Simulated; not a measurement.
Program: an electronic-structure code. Geometries: PBE0-D4/def2-TZVP. ΔE: electronic, gas phase. CBS: MP2 limit from def2 TZ/QZ plus the TZ coupled-cluster correction, frozen cores. Functionals use def2-TZVPP. One conformer a species, not always the lowest.

`CCOCCF` + `OCF` → `FCCOCF` + `CCO`  (substitution at a C–O bond)

```json
{"species": "`CCOCCF`", "r2SCAN energy (Eh)": "-332.84886"}
{"species": "`OCF`", "r2SCAN energy (Eh)": "-214.96273"}
{"species": "`FCCOCF`", "r2SCAN energy (Eh)": "-392.79720"}
{"species": "`CCO`", "r2SCAN energy (Eh)": "-155.01385"}
```

**Question.** Work out ΔE.

**Answer.** ΔE = (-392.79720) + (-155.01385) − (-332.84886) − (-214.96273) = 0.00054 Eh = +0.3 kcal/mol. CCSD(T)/CBS gives +0.8 kcal/mol.

Largest T1 diagnostic among the species: 0.011.

At CCSD(T), def2-SVP lies +0.8 kcal/mol from the extrapolated value and def2-TZVPP +0.0 kcal/mol. Leaving LDA and LC-ωPBE aside and taking each functional with its dispersion term where it has one, the values, not all of them listed here, spread over 0.7 kcal/mol, from PBE-D4 to BHLYP-D4.

Wall-clock times of runs on species here: CCSD(T)/def2-TZVPP single point (4 runs), 7.5 s to 6.7 min each. They ran on 2 to 8 threads of Arm Neoverse V1 or Intel Xeon Platinum 8488C (where recorded). Some shared hosts; development build.
